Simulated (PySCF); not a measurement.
C3H4ClF.
Numbering: `[CH3:1]/[C:2]([F:3])=[CH:4]\[Cl:5]` (hydrogens: H6, H7, H8 on C1; H9 on C4)

Geometry (PBE0-D3(BJ)/def2-SVP, Å), atoms numbered from 1 in this order:
```
atom  x, y, z in Å
C1    -1.0952   -0.0809   -0.3513
C2     0.2486    0.4687   -0.0647
F3     0.3855    1.7565   -0.4028
C4     1.3089   -0.1405    0.4733
Cl5    1.3017   -1.7902    0.9647
H6    -1.8618    0.4920    0.1942
H7    -1.1547   -1.1351   -0.0572
H8    -1.3191    0.0092   -1.4261
H9     2.2468    0.3946    0.6280
```

Method used: EOM-IP-CCSD/aug-cc-pVDZ in PySCF, restricted Hartree–Fock reference, 9 core orbitals frozen, non-relativistic, gas phase, PBE0-D3(BJ)/def2-SVP geometry.

Hartree–Fock orbital energies give these Koopmans values (eV): HOMO 9.77, HOMO-1 12.54, HOMO-2 13.95, HOMO-3 15.32, HOMO-4 15.61, HOMO-5 15.84, HOMO-6 15.92, HOMO-7 19.35.

What vertical ionisation energies does EOM-IP-CCSD give?

```
leading hole (HF orbital)  Koopmans (eV)  EOM-IP-CCSD (eV)  change (eV)  one-hole share
                     HOMO           9.77              9.42        -0.35            0.96
                   HOMO-1          12.54             11.62        -0.92            0.96
                   HOMO-2          13.95             12.95        -1.00            0.94
                   HOMO-4          15.61             13.62        -1.99            0.95
                   HOMO-3          15.32             14.34        -0.98            0.96
                   HOMO-6          15.92             14.67        -1.25            0.95
                   HOMO-5          15.84             14.75        -1.09            0.95
                   HOMO-7          19.35             16.75        -2.60            0.93
```

Does the order of the lines follow the orbital energies?

No: the HOMO-4 hole (13.62 eV) falls below the HOMO-3 hole (14.34 eV); the HOMO-6 hole (14.67 eV) falls below the HOMO-5 hole (14.75 eV). The corrections run from -2.60 to -0.35 eV, with a mean of -1.27 eV over the 8 lines; no line lies above its Koopmans value.

At what kinetic energies would He I light (21.22 eV) eject these electrons?

11.80 eV (HOMO), 9.60 eV (HOMO-1), 8.27 eV (HOMO-2), 7.60 eV (HOMO-4), 6.88 eV (HOMO-3), 6.55 eV (HOMO-6), 6.47 eV (HOMO-5), 4.47 eV (HOMO-7).

What total energy has the lowest final state, and which wavelength reaches it?

E(CCSD) + ionisation energy = -675.68454 + 0.34606 = -675.33848 Eh, at the geometry of the initial state. The threshold wavelength is 1239.84 eV nm/9.42 eV = 131.6 nm.

Lines less than 0.15 eV apart could change places at a higher level. One root was sought for each valence orbital with −ε under 21 eV, eight at most, so deeper holes and satellites are missing; no vibrational structure.

Timing: the PySCF run behind this (9 atoms in its input) took 5.8 min of wall time on one thread of Arm Neoverse V1, with a peak memory of 2.9 GiB. The host was shared with other jobs, which can slow a run.
